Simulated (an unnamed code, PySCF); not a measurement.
Pair of molecules: HF (SMILES F) (first 2 atoms) with HF (SMILES F); geometry from B3LYP-D3(BJ)/def2-TZVP, rigid monomers moved along the line of their centres of mass till F1···H4 is 3.25 Å.
(charge 0, multiplicity 1):
```xyz
4

F     -0.002    -0.046     0.241
H     -0.531    -0.702    -0.147
F     -0.199    -0.469     4.374
H     -0.054    -0.247     3.480
```

Monomers are frozen at their geometry in the pair; levels with a basis set take the counterpoise correction. Rows marked so take none.

Rows in 6-31G* carry no dispersion term and start afresh at each structure (6-31G* with six Cartesian d functions). MP2/6-31G* freezes PySCF's default core.

Codes used: unnamed code (Gaussian basis) for Hartree–Fock, density functionals and correlated methods; PySCF for 6-31G* rows. Each number belongs to the level named beside it.

What is the computed interaction energy (B3LYP/6-31G*)?

-53 meV

The unnamed code is a program for electronic structure.
